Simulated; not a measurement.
# High-frequency dielectric constant of rock-salt SrO at several levels of theory

No measured value is used here.

```
level (code)            value  cell (Å³/atom)
---------------  ------------  --------------
LDA     3.88 ± 0.010           16.23
PBE     3.79 ± 0.009           17.52
PBEsol  3.87 ± 0.009           16.80
r²SCAN          3.52           17.17
```

A ± on a computed value is a rough bar: the spread of its extrapolation, a floor set from checks against published values, or a statistical error. Each level is taken at its own relaxed cell. Cutoffs differ between the levels. The program's density-functional and Hartree–Fock values are scalar-relativistic unless marked +SOC, with PAW data made under PBE.

The program is an electronic-structure code.
